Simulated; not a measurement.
## Smallest direct gap on the k points sampled of Sb₂S₃ (Pnma, No. 62) at several levels of theory

No measured value is used here.

```
level (code)                              value (eV)  cell (Å³/atom)
----------------------------------------  ----------  --------------
LDA                                     [?]           22.71
BLYP                                   1.45           24.25
PBE                                     [?]           26.54
PBEsol                                  [?]           23.62
RPBE                                   1.45           24.25
B3LYP (VWN-RPA form)                   2.35           24.25
dielectric-dependent PBE hybrid        1.73           24.25
HSE06                                  2.08           26.33
PBE0                                   2.49           24.25
```

Some entries are withheld; supply them.


- LDA, value (eV): 1.09
- PBE, value (eV): 1.37
- PBEsol, value (eV): 1.21

At these levels the smallest gap is indirect and lower: BLYP 1.37, RPBE 1.35, B3LYP (VWN-RPA form) 2.28, dielectric-dependent PBE hybrid 1.64, HSE06 1.95, PBE0 2.42 eV. Computed values are for a static lattice. Spin–orbit coupling is included only where a level's name says +SOC; with heavier elements it mostly lowers gaps and can invert bands.  The dielectric-dependent PBE hybrid took an exact-exchange fraction of 0.079 (1/ε∞ as computed). LDA, PBE, PBEsol, HSE06: the relaxation could not lower the start's symmetry, so the cell can be a saddle point above a distorted one. Values are at a fixed cell, not relaxed at this level and not confirmed as the measured one; LDA at the level's own relaxed cell; PBE at the level's own equilibrium cell; PBEsol at the level's own equilibrium cell; HSE06 at the level's own relaxed cell. Cutoffs and k meshes differ between the levels. The program's density-functional and Hartree–Fock values are scalar-relativistic unless marked +SOC, with PAW data made under PBE.
